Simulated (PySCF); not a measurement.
Gas-phase reaction: Al(CH3)2OH + C4H10 (isobutane) ⇌ AlH + C2H4O (ethylene oxide) + 4 CH3

Computed with PySCF and rigid-rotor harmonic-oscillator thermochemistry at 1 bar. † marks an energy on the PBE0/def2-TZVP geometry and frequencies. CCSD(T) freezes the core. Open shells (unrestricted): CH3 (multiplicity 2); the rest are closed-shell singlets. B3LYP is the form with VWN-RPA correlation. Methyl groups turn as free rotors in Al(CH3)2OH. Al(CH3)2OH: computed as isolated molecules; such fragments, hydroxides, amides, oligomers or adducts are transient or little studied in the gas. CCSD(T) isn't extrapolated to the basis-set limit. The harmonic model lacks anharmonicity and excited electronic states, which grow with temperature; levels with a mode under 35 cm⁻¹ are left out. Internal rotation in C4H10 (isobutane) is treated as a harmonic vibration of one conformer, which makes the entropy rough.

ΔH° and ΔS° at 298 K: B3LYP/def2-TZVP† 1200 kJ, 570 J/K; BLYP/def2-TZVP† 1166 kJ, 570 J/K; CCSD(T)/def2-SVP† 1241 kJ, 570 J/K; M06-2X/def2-TZVP† 1288 kJ, 570 J/K.

With the heat capacities included, give log10 K (1 bar) at 800, 1000, 1200, 1400, 2000 K from B3LYP/def2-TZVP†, BLYP/def2-TZVP†, CCSD(T)/def2-SVP†, M06-2X/def2-TZVP†.


| T (K) | B3LYP/def2-TZVP† | BLYP/def2-TZVP† | CCSD(T)/def2-SVP† | M06-2X/def2-TZVP† |
|---|---|---|---|---|
| 800 | -48.3 | -46.1 | -51.0 | -54.1 |
| 1000 | -32.7 | -30.9 | -34.8 | -37.3 |
| 1200 | -22.3 | -20.8 | -24.1 | -26.2 |
| 1400 | -15.0 | -13.7 | -16.5 | -18.3 |
| 2000 | -1.9 | -1.0 | -3.0 | -4.2 |
